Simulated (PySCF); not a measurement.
# Computed data sheet: `Clc1cccs1`

C4H3ClS.
Cartesian coordinates in Å at the GFN2-xTB level; atoms count from 1:
```
atom  x, y, z in Å
Cl1    2.938    0.414    0.207
C2     1.235    0.308    0.093
C3     0.494   -0.825   -0.024
C4    -0.891   -0.547   -0.092
C5    -1.168    0.778   -0.028
S6     0.254    1.737    0.120
H7     0.917   -1.811   -0.058
H8    -1.642   -1.310   -0.187
H9    -2.123    1.262   -0.058
```

Structural features include: aromatic ring with sulfur and C–Cl bond.

GFN2-xTB geometry:

```yaml
Point_group_of_the_GFN2-xTB_geometry: Cs
Rotational_constants_A_B_C_of_the_GFN2-xTB_geometry: 5.388, 1.881, 1.394 GHz
```

From CAM-B3LYP/def2-SVPD ground state and vertical TDDFT (core frozen in the response) (PySCF):

```yaml
Dipole_moment: 1.70 D
HOMO_energy: -8.09 eV
LUMO_energy: 0.24 eV
HOMO–LUMO_gap: 8.33 eV
Lowest_singlet_excitation: 5.44 eV (228 nm, f = 0.139)
Strongest_line_among_the_8_lowest_singlet_transitions: S1 at 5.44 eV (228 nm, f = 0.139)
Lowest_triplet_excitation_Tamm–Dancoff: 3.57 eV
Static_isotropic_polarisability: 75.5 au
Electronic_spatial_extent_⟨r²⟩_about_the_centre_of_nuclear_charge: 790 bohr²
```

Monoisotopic mass (most abundant isotopes): 117.9644 u.

S1 lies 2.89 eV below the HOMO–LUMO gap; its leading configuration is HOMO→LUMO, weight 0.96. No computed singlet falls in the visible range (750 to 380 nm, 1.65 to 3.26 eV); S1 lies 2.18 eV above its blue end. A dipole of 1.70 D is allowed in Cs, and pure rotational transitions are dipole-allowed. The 8 singlets span 5.44 to 7.33 eV, and their oscillator strengths add up to 0.24. The rotational constants make it an asymmetric top with κ = (2B − A − C)/(A − C) = -0.76, nearer the prolate limit (−1). The dipole matches unit charges of opposite sign 0.35 Å apart (1 e·Å = 4.8032 D).

Geometry: GFN2-xTB; no solvent, vibrations or thermal averaging.

For the TDDFT job (CAM-B3LYP/def2-SVPD), hardware: one thread of an Arm Neoverse V1, on a shared host. Cost: 17 s of wall time.
